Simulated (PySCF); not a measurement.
Gas-phase reaction: 2 CH3SiF3 + 2 CHF2 = ethylsilane + 2 CF3 + SiF4

Method: PySCF energies plus ideal-gas RRHO corrections (1 bar). † marks an energy on the PBE0/def2-TZVP geometry and frequencies; other levels use their own. CCSD(T) freezes the core. 6-31G* has spherical d functions here. Open shells (unrestricted): CHF2 (multiplicity 2), CF3 (multiplicity 2); the rest are closed-shell singlets. B3LYP is the form with VWN-RPA correlation. CHF2: computed as isolated molecules; such fragments, hydroxides, amides, oligomers or adducts are transient or little studied in the gas. CCSD(T) isn't extrapolated to the basis-set limit.

B3LYP/6-31G* gives ΔH°(298 K) = 401 kJ.

What do HF/def2-TZVP†, PBE0/def2-QZVP†, CCSD(T)/def2-SVP† give?

HF/def2-TZVP†: 442 kJ; PBE0/def2-QZVP†: 436 kJ; CCSD(T)/def2-SVP†: 364 kJ. For scale, ΔH°(298 K) is 401 kJ at this level, 449 kJ at ωB97M-V/def2-TZVP†, and runs from 306 to 460 kJ over the 20 levels computed († marks an energy on the PBE0/def2-TZVP geometry).
